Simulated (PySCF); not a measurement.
Species: C4H6F2.
SMILES: `F[C@@H]1CC[C@@H]1F`

Four sets of settings were typed for PySCF runs (density fitting) on one GFN2-xTB geometry. Runs with no stated cap are allowed at least 80 cycles.

Question: One run ended without self-consistency. Which?
A. PBE0/def2-SVPD, IEF-PCM acetonitrile
B. PBE0/6-31++G**, fitting basis def2-universal-jkfit, start guess sap
C. PBE0/aug-pcSseg-1, energy threshold 1e-06 Eh, fitting basis def2-qzvpp-jkfit
D. PBE0/IGLO-II, at most 2 cycles

Answer: D. The cap of 2 cycles ended the SCF with an orbital gradient of 9.6e-01, before the energy threshold of 1e-09 Eh and the gradient threshold (its square root) were both met. Raise the cap. Its energy and orbitals aren't self-consistent and shouldn't be used.

The end of its output:
```
final grid: 100272 points
cycle   1  E = -355.3379583842  dE =  7.745e-01  |g| = 6.508e-01  |ddm| = 2.591e+00
cycle   2  E = -355.2708258114  dE =  6.713e-02  |g| = 9.642e-01  |ddm| = 1.137e+00
SCF not converged, last energy = -355.2708258114
```

The others met their thresholds:

| settings | basis functions | SCF cycles | E (Eh) | HOMO (eV) | LUMO (eV) | dipole (D) |
| --- | --- | --- | --- | --- | --- | --- |
| PBE0/aug-pcSseg-1, energy threshold 1e-06 Eh, fitting basis def2-qzvpp-jkfit | 210 | 7 | -355.2927 | -8.75 | -0.23 | 3.03 |
| PBE0/6-31++G**, fitting basis def2-universal-jkfit, start guess sap | 144 | 15 | -355.3287 | -8.72 | -0.16 | 3.21 |
| PBE0/def2-SVPD, IEF-PCM acetonitrile | 174 | 12 | -355.0759 | -8.61 | 0.69 | 3.97 |

Cycle counts include a coarse-grid stage where the run had one. All basis functions are spherical, in the Pople sets too.

Cost: 4 timed runs behind this (inputs of 12 atoms; 1 unconverged or failed) lasted 9.8 to 55 s of wall time each, on one thread (processor not recorded). Among them: PBE0/6-31++G** indirect spin-spin coupling, 55 s.
